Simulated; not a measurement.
SiO, closed-shell singlet (the spin of the measured ground state), most abundant isotopes (15.9949 and 27.9769 u). Constants from fifth-degree fits in 1/R to seven points on the lowest solution found; no spin–orbit coupling, no relativity up to Kr; ω_e x_e and α_e move by some per cent with the fit.

Correlated levels freeze the cores.

Programs: an electronic-structure code (Gaussian basis) for Hartree–Fock, density functionals and correlated methods. Each number belongs to the level named beside it.

Total energies (hartree; each atom in its lowest state at that level) and vibrational constants (cm⁻¹):

```json
[
 {"level": "PBE/def2-TZVPP", "E(SiO) at r_e": "-364.544544", "E(O)": "-75.009672", "E(Si)": "-289.222893", "ω_e": "1197", "ω_e x_e": "5.4"},
 {"level": "B3LYP/def2-TZVPP", "E(SiO) at r_e": "-364.786544", "E(O)": "-75.096275", "E(Si)": "-289.392085", "ω_e": "1254", "ω_e x_e": "5.3"},
 {"level": "wB97M-V/def2-TZVPP", "E(SiO) at r_e": "-364.736239", "E(O)": "-75.077171", "E(Si)": "-289.352501", "ω_e": "1287", "ω_e x_e": "4.9"},
 {"level": "CCSD(T)/def2-QZVPP", "E(SiO) at r_e": "-364.231996", "E(O)": "-74.994067", "E(Si)": "-288.938388", "ω_e": "1236", "ω_e x_e": "5.8"}
]
```

### Question
Work out D_e and D₀ in eV.

### Answer

D_e = E(O) + E(Si) − E(molecule), times 27.2114 eV; D₀ = D_e − (ω_e/2 − ω_e x_e/4)/8065.54.
- PBE/def2-TZVPP: D_e = 8.489, zero point 0.074, D₀ = 8.415 eV
- B3LYP/def2-TZVPP: D_e = 8.114, zero point 0.078, D₀ = 8.036 eV
- wB97M-V/def2-TZVPP: D_e = 8.342, zero point 0.080, D₀ = 8.263 eV
- CCSD(T)/def2-QZVPP: D_e = 8.151, zero point 0.076, D₀ = 8.074 eV
No counterpoise correction is made.

The program is a quantum-chemistry and plane-wave code.
